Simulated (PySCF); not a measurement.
Consider 1,1-dichloro-2-fluoroethane, `FCC(Cl)Cl` (C2H3Cl2F). Numbering: `[F:1][CH2:2][CH:3]([Cl:4])[Cl:5]`

Energies: M06-2X/def2-TZVP (PySCF, density fitting, integration grid level 3) on PBE0-D3(BJ)/def2-SVP structures. Zero-point and thermal terms (298.15 K, 1 bar) come from unscaled PBE0-D3(BJ)/def2-SVP harmonic frequencies, with soft modes damped to free rotors in the entropy.

Task: Rank these bonds by dissociation enthalpy, weakest first.
A. F1–C2
B. C3–Cl4
C. C2–C3
D. C2–H
E. C3–H

Result: B (333 kJ/mol), C (365 kJ/mol), E (395 kJ/mol), D (411 kJ/mol), A (465 kJ/mol).

Task: For C2–H, what are ΔE (electronic) and ΔG(298 K) of the homolysis?

Result: ΔE = 442 and ΔG = 374 kJ/mol, beside ΔH = 411 kJ/mol. The radicals are `F[CH]C(Cl)Cl` and H•.

Known limits: spin-orbit coupling is left out of the energies, which matters for open shells on the heavier atoms.

The PySCF run behind this (8 atoms in its input) took 18 min of wall time on one thread of Intel Xeon Platinum 8259CL, with a peak memory of 0.82 GiB. The host was shared, so the time is rough.
